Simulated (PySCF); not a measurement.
Input file for PySCF: R-BP86/6-31G* on AlH3 (SMILES [AlH3]), a point of a bond scan (R = 4.266 Å).

```python
from pyscf import gto, scf, dft, mp
from pyscf.data.elements import chemcore

mol = gto.M(
    atom='''
    Al    0.00000000    0.00000000   -0.00000000
    H     4.24804100   -0.39460743   -0.00425588
    H    -0.91324451   -1.28948502    0.00099481
    H    -0.66010401    1.43563592    0.00058143
    ''',
    basis='6-31g*',
    cart=True,
    charge=0, spin=0, verbose=3, max_memory=1800)
mf = dft.RKS(mol, xc='b88,p86')
mf.conv_tol = 1e-8
mf.max_cycle = 100
mf.kernel()
if not mf.converged:
    mf = mf.newton().run(mf.mo_coeff, mf.mo_occ)
```

Output:

```
converged SCF energy = -244.035843359862
```

The calculation finished and met its thresholds.

Cost: very roughly 2.4 core-seconds.
